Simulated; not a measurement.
in.yaml

```yaml
crystal:
  periodic: [false, false, false]
  atoms:
    - {symbol: F, position_ang: [0.000000, -0.086929, 1.198773]}
    - {symbol: C, position_ang: [0.000000, 0.215425, 0.589414]}
    - {symbol: Ga, position_ang: [0.000000, -0.013423, -0.428181]}
basis:
  gaussian: {orbitals: STO-3G}
magnetization: {spin_polarized: false}
correlation: {method: ccsdt_q, electrons: all}
accuracy: high
```

```sh
$ dft run in.yaml --threads 1 --pin off --events-out ev --progress --plain --max-ram 2393MiB
```

Q: How does this run end?

A: Converged. The input was made wrong on purpose (coordinates in the wrong unit), so the run isn't a sound calculation of what was asked.
```
450 factors; integrals over basis functions are off by at most 3.3e-9 eV
mean field evaluation 1: about -55323.2640 eV, gradient 3.9e1 eV
mean field evaluation 2: about -55323.4197 eV, gradient 3.9e1 eV
mean field evaluation 4: about -55327.4668 eV, gradient 1.4e0 eV
mean field evaluation 8: about -55327.4775 eV, gradient 4.7e-2 eV
mean field evaluation 16: about -55327.1463 eV, gradient 7.0e0 eV
mean field -55327.47747166 eV, -2033.2472947725 hartree, gradient 1.1e-8 eV, S^2 0.000000; 0 other end points of the search recorded, 0 dependent functions left out; unrestricted orbitals would lower it
reference -55327.47747166 eV, -2033.2472947725 hartree; 23, 23 occupied and 5, 5 virtual orbitals, 450 factors
second order -3.80524294 eV of doubles, -0.00000000 eV of singles
cycle   1  -3.68514971 eV  change    1.2e-1 eV  update   1.0e-1
cycle   2  -4.11625005 eV  change   -4.3e-1 eV  update   6.2e-2
cycle   3  -4.28278805 eV  change   -1.7e-1 eV  update   2.4e-2
cycle   4  -4.27333912 eV  change    9.4e-3 eV  update   7.1e-3
cycle   5  -4.26654478 eV  change    6.8e-3 eV  update   3.7e-3
...
cycle  20  -4.26953201 eV  change    8.6e-8 eV  update   1.8e-7
cycle  21  -4.26953226 eV  change   -2.6e-7 eV  update   1.1e-7
cycle  22  -4.26953222 eV  change    4.3e-8 eV  update   5.5e-8
cycle  23  -4.26953225 eV  change   -2.8e-8 eV  update   3.8e-8
cycle  24  -4.26953179 eV  change    4.6e-7 eV  update   8.6e-8
cycle  25  -4.26953169 eV  change    1.1e-7 eV  update   4.7e-8
cycle  26  -4.26953160 eV  change    8.6e-8 eV  update   2.4e-8
cycle  27  -4.26953161 eV  change   -5.6e-9 eV  update   1.1e-8
cycle  28  -4.26953161 eV  change   -4.7e-9 eV  update   4.0e-9
cycle  29  -4.26953162 eV  change   -4.7e-9 eV  update   1.8e-9
perturbative correction -0.00346149 eV, -0.0001272075 hartree
Total energy: -55331.75046477 eV, -2033.4043243729 hartree
```

Timing: the CCSDT(Q)/STO-3G run behind this (3 atoms in its input) took 17 s on one thread of Arm Neoverse V1. The host was shared, so the time is rough. The program was a development build.
